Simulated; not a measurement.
A run for the program: R-wB97M-V/def2-TZVPPD on CH6Si (SMILES C[SiH3]) with ghost functions. Files ending in .json are basis or fitting sets from the Basis Set Exchange.

Input:
```yaml
crystal:
  periodic: [false, false, false]
  atoms:
    - {symbol: C, position_ang: [1.31223371, 0.35261446, 3.99110318]}
    - {symbol: Si, position_ang: [-0.40749598, -0.29946120, 3.64883020]}
    - {symbol: H, position_ang: [1.78046671, 0.65884567, 3.05534824]}
    - {symbol: H, position_ang: [1.93201472, -0.41509169, 4.45821382]}
    - {symbol: H, position_ang: [1.27759705, 1.21262539, 4.66245499]}
    - {symbol: H, position_ang: [-1.26075707, 0.74295086, 3.01836124]}
    - {symbol: H, position_ang: [-1.08141625, -0.71255276, 4.90584942]}
    - {symbol: H, position_ang: [-0.37611731, -1.47276588, 2.74297008]}
basis:
  gaussian:
    orbitals: def2-TZVPPD.json
    ghost_atoms:
      - {symbol: C, position_ang: [0.33690447, -0.27052916, -0.27642208]}
      - {symbol: O, position_ang: [0.52992809, 0.78422274, 0.65793276]}
      - {symbol: H, position_ang: [-0.21442391, -1.10856820, 0.16176226]}
      - {symbol: H, position_ang: [1.32677896, -0.62096859, -0.56477889]}
      - {symbol: H, position_ang: [-0.18588020, 0.07090175, -1.17587299]}
      - {symbol: H, position_ang: [-0.33089921, 1.10811658, 0.94282948]}
hamiltonian:
  xc: {name: wB97M-V}
scf: {lower_state_search: off}
```

The head of its log:

```
Functional definition: wB97M-V
[...]
these checks for a lower state are left out or cut short: stability, starts, cluster_reference, orbital_swaps, neighbouring_geometries, increment
integrals: 0.40 GiB planned
1384 factors; their error is unknown
integrals: 0.44 GiB planned
474 factors; integrals over basis functions are off by at most 2.2e-5 eV
mean field: 1.56 GiB planned
mean field evaluation 1: about -9008.8819 eV, gradient 3.5e1 eV
mean field evaluation 2: about -9009.9561 eV, gradient 2.6e1 eV
```

Problem. What total energy does the run end on?

Solution. -331.1674 hartree.
